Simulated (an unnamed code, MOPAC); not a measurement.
Bonds to the group Y in Y-Sn(N(CH3)2)3. Isolated molecules, 0 K electronic values unless said otherwise. Each species was relaxed from one start; no search for lower structures was made at this level. In the def2 sets, heavy atoms carry core potentials. Strings in code marks are SMILES.

Quantity: electronic energy of homolysis of the metal–ligand bond (relaxed doublet parts, no counterpoise, zero-point or spin–orbit term), in kcal/mol. Semi-empirical values (MOPAC) are differences of heats of formation. In def2-SVP and cc-pVDZ the basis set superposition error makes bonds too strong.

Level 1: PBE-D3(BJ)/def2-SVP // PBE0-D3(BJ)/def2-SVP (unnamed code)
Level 2: PBE0-D3(BJ)/def2-SVP (unnamed code)
Level 3: AM1 // PBE0-D3(BJ)/def2-SVP (MOPAC)
Level 4: PM7 // PBE0-D3(BJ)/def2-SVP (MOPAC)

| species | level 1 | level 2 | level 3 | level 4 |
|---|---|---|---|---|
| ethyl: `C[CH2][Sn]([N](C)C)([N](C)C)[N](C)C` | 48.7 | 56.2 | 37.4 | 33.6 |
| 2,2,2-trifluoroethyl: `C[N](C)[Sn]([CH2]C(F)(F)F)([N](C)C)[N](C)C` | 56.5 | 63.7 | 32.1 | 46.9 |
| but-3-enyl: `C=CC[CH2][Sn]([N](C)C)([N](C)C)[N](C)C` | 49.9 | 57.5 | 37.4 | 34.9 |
| isopropyl: `C[CH](C)[Sn]([N](C)C)([N](C)C)[N](C)C` | 45.3 | 52.8 | 25.4 | 25.7 |
| methyl: `[N]([Sn]([N](C)C)([N](C)C)[CH3])(C)C` | 53.9 | 61.0 | 47.2 | 44.1 |
| n-butyl: `[CH2]([Sn]([N](C)C)([N](C)C)[N](C)C)CCC` | 49.7 | 57.3 | 37.0 | 34.0 |
| tert-butyl: `C[N]([Sn]([N](C)C)([C](C)(C)C)[N](C)C)C` | 41.1 | 48.9 | 20.3 | 17.9 |
| trifluoromethyl: `[N](C)(C)[Sn]([N](C)C)([N](C)C)[C](F)(F)F` | 49.2 | 55.5 | 17.9 | 55.0 |
| vinyl: `C[N](C)[Sn]([N](C)C)([CH]=C)[N](C)C` | 59.8 | 67.5 | 54.1 | 53.5 |
